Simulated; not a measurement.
Conformers of C3H8OS (`COCCS`), each relaxed with PBE0-D4/def2-TZVP. CBS adds the triple-zeta coupled-cluster correction to the MP2 limit.

Not all of them had a frequency check.

Conformer A:

Cartesian coordinates in Å:
```
C -1.614 -0.947 0.440
O -0.363 -0.857 1.068
C 0.397 0.256 0.672
C 1.080 0.057 -0.670
S 2.162 1.438 -1.105
H -2.202 -0.031 0.593
H -1.533 -1.132 -0.638
H -2.144 -1.785 0.894
H -0.232 1.159 0.641
H 1.157 0.410 1.442
H 0.363 -0.113 -1.474
H 1.734 -0.817 -0.622
H 1.196 2.362 -1.241
```

Conformer B:

Cartesian coordinates in Å:
```
C 0.251 1.924 -0.336
O -0.161 0.753 0.312
C -0.120 -0.371 -0.526
C -0.487 -1.591 0.280
S 0.717 -1.991 1.571
H -0.396 2.158 -1.193
H 1.285 1.841 -0.696
H 0.189 2.739 0.385
H -0.837 -0.249 -1.356
H 0.883 -0.491 -0.960
H -0.518 -2.465 -0.373
H -1.477 -1.466 0.722
H 0.671 -0.791 2.170
```

Conformer C:

Z-matrix (Å, degrees):
```
C
O 1 1.401
H 1 1.090 2 107.6
H 1 1.099 2 111.5 3 -119.4
H 1 1.099 2 111.5 3 119.4
C 2 1.403 1 112.4 3 -179.9
C 6 1.511 2 108.2 1 179.9
H 6 1.100 2 111.0 1 59.2
H 6 1.102 2 110.4 1 -59.5
S 7 1.806 6 112.7 2 -178.0
H 7 1.092 6 109.8 2 -60.9
H 7 1.091 6 110.8 2 57.7
H 10 1.343 7 97.0 6 -67.7
```

(1) Which is lowest in electronic energy at CCSD(T)/CBS (frozen core, def2 sets), and by how much? (Best estimate.)

(2) Give the energies relative to B (kJ/mol) with PBE0-D4/def2-TZVPP, B3LYP-D4/def2-TZVPP, ωB97X-V/def2-TZVPP, PBE/def2-TZVPP, r2SCAN/def2-TZVPP, PBE0/def2-TZVPP, B3LYP/def2-TZVPP. (Best estimate.)

Results:

(1) The calculation gave: B; A lies 7.1 kJ/mol higher, C lies 2.4 kJ/mol higher.

(2) Computed: 
```csv
level,A,C
PBE0-D4/def2-TZVPP,7.9,3.2
B3LYP-D4/def2-TZVPP,7.8,3.5
ωB97X-V/def2-TZVPP,8.0,3.0
PBE/def2-TZVPP,7.2,2.5
r2SCAN/def2-TZVPP,8.0,3.1
PBE0/def2-TZVPP,7.7,2.2
B3LYP/def2-TZVPP,7.5,1.6
```

B3LYP here is the variant with VWN-RPA as its local correlation; programs differ in this.

Wall times of runs on species here (13 atoms): PBE0-D4/def2-TZVPP single point (3 runs), 2.3 to 3.4 s each; B3LYP-D4/def2-TZVPP single point (3 runs), 3.4 to 5.5 s each; wB97X-V/def2-TZVPP single point (3 runs), 5 to 8.5 s each; PBE0-D4/def2-TZVP relaxation (3 runs), 18 to 28 s each; CCSD(T)/def2-TZVPP single point (3 runs), 67 s to 4.3 min each; PBE0-D4/def2-TZVP vibrational analysis, 2.2 min. They ran on 4 threads of various Arm Neoverse and Intel Xeon processors. The hosts were shared, so the times are rough. The program was a development build.
